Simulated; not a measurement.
**How the elastic constant C11 of 1T (CdI2-type) ZrS2 moves with the method**

No measured value is used here.

```json
[
 {"level (code)": "LDA", "value (GPa)": "142", "cell (Å³/atom)": "21.09"},
 {"level (code)": "PBE", "value (GPa)": "111", "cell (Å³/atom)": "26.54"},
 {"level (code)": "PBEsol", "value (GPa)": "132", "cell (Å³/atom)": "22.36"},
 {"level (code)": "PBE-D3(BJ)", "value (GPa)": "?", "cell (Å³/atom)": "21.81"},
 {"level (code)": "PBE-D4", "value (GPa)": "134", "cell (Å³/atom)": "22.36"},
 {"level (code)": "r²SCAN", "value (GPa)": "134", "cell (Å³/atom)": "23.98"},
 {"level (code)": "r²SCAN+rVV10", "value (GPa)": "143", "cell (Å³/atom)": "22.84"},
 {"level (code)": "HSE06-D3(BJ)", "value (GPa)": "?", "cell (Å³/atom)": "21.37"}
]
```

Q: Fill in the missing entries.

A: 
- PBE-D3(BJ), value (GPa): 137
- HSE06-D3(BJ), value (GPa): 152

LDA: LDA has no dispersion term either, though it tends to give short spacings of layers, chains or molecules. PBE, PBEsol, r²SCAN: the cell comes from a level without a dispersion term, which matters for the spacing of layers, chains or molecules. PBE-D3(BJ), PBE-D4, HSE06-D3(BJ): the dispersion coefficients are held fixed in the derivatives. Each level is taken at its own relaxed cell. Cutoffs differ between the levels. The program's density-functional and Hartree–Fock values are scalar-relativistic unless marked +SOC, with PAW data made under PBE.
